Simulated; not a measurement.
Strength of the C–H bond: C3H5 → C3H4 + H

Species: C3H5 `C=[C]C`, doublet; C3H4 (allene) `C=C=C`, singlet; H atom, doublet. 

Shapes, held fixed at every level: PBE0-D4/def2-TZVP. Programs: an electronic-structure code. The zero-point and thermal change to 298 K, harmonic and unscaled (PBE0-D4/def2-TZVP), is -22.3 kJ/mol.

Question: Estimate ΔH(298 K) of this reaction.

Answer: B2PLYP/def2-TZVPP gives ΔH(298 K) = +152.3 kJ/mol; the levels span +151.7 to +169.3. A fragment pairs its electrons up again, so this isn't a typical strength of such a bond. The median of the levels is +160.4. No measured value is set beside it here. Spin contamination: C3H5 (⟨S²⟩ up to 0.91). Open shells run unrestricted unless RO is named. Core time is wall time times threads, on shared x86 and Arm servers, and rough.

| level | kind | ΔH(298 K) (kJ/mol) | core time (sum over the molecules) |
| --- | --- | --- | --- |
| HF/def2-TZVPP | Hartree–Fock | +162.5 | – |
| r2SCAN-D4/def2-TZVPP | meta-GGA | +169.3 | 13 s |
| B3LYP-D4/def2-TZVPP | global hybrid | +157.5 | 9.3 s |
| PBE0-D4/def2-TZVPP | global hybrid | +162.2 | 7.5 s |
| wB97M-V/def2-TZVPP | range-separated hybrid | +151.7 | 25 s |
| wB97X-V/def2-TZVPP | range-separated hybrid | +160.4 | 22 s |
| B2PLYP/def2-TZVPP | double hybrid | +152.3 | 12 s |

Cost: 23 timed runs behind this (inputs of 7 to 11 atoms) took 0.7 s to 7 min of wall time each (median 3.5 s), on 2 to 4 threads of Arm Neoverse V1 or Intel Xeon Platinum 8488C (where recorded). Some hosts were shared with other jobs. The program was a development build.
